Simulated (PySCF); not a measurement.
Predicted microwave data (PySCF 2.14.0, PBE0-D3(BJ)/def2-SVP geometry optimisation, gas phase) for one isomer of C5H4S:

- Rotational constants: A = 11720, B = 1082, C = 1043 MHz
- Dipole components: |μa| = 0.77 D, |μb| = 0.65 D, |μc| = 0.08 D
- Inertial defect: -25.65 u·Å²
- κ: -0.99

Task: Which structure is it? (One computed conformer of each.)
A. `[CH:1]#[C:2]/[CH:3]=[CH:4]/[CH:5]=[S:6]` with C3–C4–C5–S6 180°
B. cyclopentadienethione, `C1(C=CC=C1)=S`
C. `C(=C(C#C)C)=S`
D. `[CH:1]#[C:2][C:3](=[S:4])[CH:5]=[CH2:6]` with C2–C3–C5–C6 0°
E. `[CH:1]#[C:2][CH2:3][CH:4]=[C:5]=[S:6]` with C2–C3–C4–C5 117°

Result: E. It is C#CCC=C=S, a near-prolate asymmetric top, point group C1. The candidates at the same level (rigid rotor, commonest isotopes):

```csv
SMILES,A (MHz),B (MHz),C (MHz),μa (D),μb (D),μc (D),Δ (u·Å²),point group,rotor
C#CCC=C=S,11720,1082,1043,0.77,0.65,0.08,-25.65,C1,near-prolate asymmetric top
C#C/C=C/C=S,25230,974.8,938.5,2.83,0.75,0.00,0.00,Cs,near-prolate asymmetric top
C#CC(C)=C=S,5124,1709,1292,0.43,0.87,0.00,-3.20,Cs,asymmetric top
C#CC(=S)C=C,3619,2664,1534,2.86,0.08,0.00,0.00,Cs,asymmetric top
S=C1C=CC=C1,8350,2237,1764,2.19,0.00,0.00,0.00,C2v,asymmetric top
```

`C#C/C=C/C=S` has A 115 % too high; `C#CC(C)=C=S` has B 58 % too high; `C#CC(=S)C=C` has B 146 % too high; `S=C1C=CC=C1` has B 107 % too high. No structure here is proved a minimum.

Run times: 5 timed runs behind this (PBE0-D3(BJ)/def2-SVP geometry optimisation; inputs of 10 atoms) took 12 to 70 s of wall time each (median 22 s), on one thread of Arm Neoverse V2 (where recorded). Some hosts were shared with other jobs.
